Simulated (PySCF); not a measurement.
Gas-phase reaction: 2 (CH3)3SiOH + CH3COOH + 2 (CH3)2Si → 4 H3SiOCH3 + 2 C4H6 (butadiene)

Computed with PySCF and rigid-rotor harmonic-oscillator thermochemistry at 1 bar. † marks an energy on the PBE0/def2-TZVP geometry and frequencies; other levels use their own. MP2 freezes the core. 6-31G* has spherical d functions here. All species are closed-shell singlets. B3LYP is the form with VWN-RPA correlation. No R ln 2 is added for the mirror-image form of (CH3)2Si. (CH3)2Si: computed as isolated molecules; such fragments, hydroxides, amides, oligomers or adducts are transient or little studied in the gas. MP2 isn't extrapolated to the basis-set limit; its ΔH°(298 K) is 319.6 kJ in def2-SVP and 355.4 kJ in def2-TZVPP. The harmonic model lacks anharmonicity and excited electronic states, which grow with temperature; levels with a mode under 35 cm⁻¹ are left out. Internal rotation in (CH3)3SiOH, CH3COOH, (CH3)2Si, H3SiOCH3, C4H6 (butadiene) is treated as a harmonic vibration of one conformer, which makes the entropy rough.

```
level               ΔE electronic, kJ  ΔH°(298 K), kJ  ΔS°(298 K), J/K  ΔG°(2000 K), kJ
------------------  -----------------  --------------  ---------------  ---------------
B3LYP/6-31G*                      299             255              108              102
M06-2X/def2-TZVP†                 377             334              123              159
MP2/def2-SVP†                     362             320              123              145
MP2/def2-TZVPP†                   398             355              123              181
PBE/def2-SVP                      386             342              111              187
PBE/def2-TZVP†                    399             357              123              182
ωB97M-V/def2-TZVP†                412             370              123              195
```
ΔH° is lowest at B3LYP/6-31G* and highest at ωB97M-V/def2-TZVP†. No reference value is set beside these.
